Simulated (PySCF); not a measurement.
# O3 (ozone) at B2PLYP/STO-6G

What is the vertical ionisation energy of O3 (ozone) at B2PLYP/STO-6G? 

Program for the calculation: PySCF 2.14.0.

17 further runs of the same task are left out: 8 that didn't finish, 9 set aside as unsound or not needed.

**1. Starting point**

The species is O3 (3 atoms), meant as a singlet with charge 0. SMILES: `O=[O+][O-]`. The coordinates come from a PBE0-D4/def2-TZVP relaxation.

Bond lengths: O1–O2 1.238 Å, O2–O3 1.238 Å. Angles: O1–O2–O3 118.4°.

**2. The energy at B2PLYP/STO-6G**

The input, run.py:

```python
from pyscf import gto, dft, mp

mol = gto.M(
    atom='''
O      1.603811    -1.012704     0.773843
O     -0.432558    -0.600177    -0.301222
O     -1.171252     1.612881    -0.472621
''',
    unit='bohr',
    verbose=3,
    max_memory=1860,
    basis='sto-6g',
)

mf = dft.RKS(mol, xc='0.53*HF + 0.47*B88, 0.73*LYP')
mf.grids.level = 5
mf.conv_tol = 1e-10
mf.kernel()
if not mf.converged:
    mf = mf.newton().run(mf.mo_coeff, mf.mo_occ)

pt = mp.MP2(mf, frozen=3).run()
etot = mf.e_tot + 0.27 * pt.e_corr
print('PT2 part  %.8f' % (0.27 * pt.e_corr))
print(f'total energy: {etot:.8f} hartree')
```

Run with:

```bash
$ OMP_NUM_THREADS=1 python run.py
```

Output:

```text
converged SCF energy = -224.116062863471
E(RMP2) = -224.429256681077  E_corr = -0.313193817605961
E(SCS-RMP2) = -224.43421054916  E_corr = -0.318147685688489
PT2 part  -0.08456233
total energy: -224.20062519 hartree
```

Run time: 2.2 s. Hardware: 1 thread of Arm Neoverse V1, shared host; peak memory 0.18 GiB.

**3. The doublet cation**

The input, calc.py:

```python
from pyscf import gto, dft, mp

mol = gto.Mole()
mol.atom = '''
O      0.848700    -0.535900     0.409500
O     -0.228900    -0.317600    -0.159400
O     -0.619800     0.853500    -0.250100
'''
mol.verbose = 3
mol.basis = 'sto-6g'
mol.max_memory = 1860
mol.spin = 1
mol.charge = 1
mol.build()

myscf = dft.UKS(mol)
myscf.xc = '0.53*HF + 0.47*B88, 0.73*LYP'
myscf.grids.level = 5
myscf.conv_tol = 1e-10
myscf.kernel()
if not myscf.converged:
    myscf = myscf.newton().run(myscf.mo_coeff, myscf.mo_occ)

pt = mp.MP2(myscf, frozen=3).run()
e_tot = myscf.e_tot + 0.27 * pt.e_corr
print('PT2 part  %.8f' % (0.27 * pt.e_corr))
print(f'total energy: {e_tot:.8f} hartree')
```

Run with:

```bash
$ OMP_NUM_THREADS=1 python calc.py
```

Output:

```text
WARN: HOMO -0.271168730930315 >= LUMO -0.271168730930314

converged SCF energy = -223.741839917954  <S^2> = 0.76971221  2S+1 = 2.019616
E(UMP2) = -224.220073033637  E_corr = -0.478233115682591
E(SCS-UMP2) = -224.19374066095  E_corr = -0.451900742995955
PT2 part  -0.12912294
total energy: -223.87096286 hartree
```

Wall time 4.2 s (1 thread of Arm Neoverse V1, shared host); peak memory 0.19 GiB.

**4. Outcome**

At B2PLYP/STO-6G, 3 core orbitals frozen:

| quantity | value |
| --- | --- |
| singlet O3: total energy | -224.20063 Eh |
| singlet O3: dipole moment (SCF part) | 0.41 D |
| singlet O3: HOMO energy (SCF part's orbitals) | -7.28 eV |
| singlet O3: LUMO energy (SCF part's orbitals) | 0.55 eV |
| singlet O3: HOMO–LUMO gap (SCF part's orbitals) | 7.83 eV |
| doublet cation: total energy | -223.87096 Eh |
| doublet cation: HOMO energy (SCF part's orbitals) (highest over α and β) | -18.85 eV |
| doublet cation: LUMO energy (SCF part's orbitals) (lowest over α and β) | -12.95 eV |
| doublet cation: ⟨S²⟩ | 0.770 |
| vertical ionisation energy (to the doublet cation) | 8.971 eV |

Removing an electron at fixed nuclei costs 8.97 eV (207 kcal/mol). The negative HOMO energy of the first species, 7.28 eV, lies 1.69 eV below that difference. In a minimal basis such a difference can be off by several eV, whatever the method.
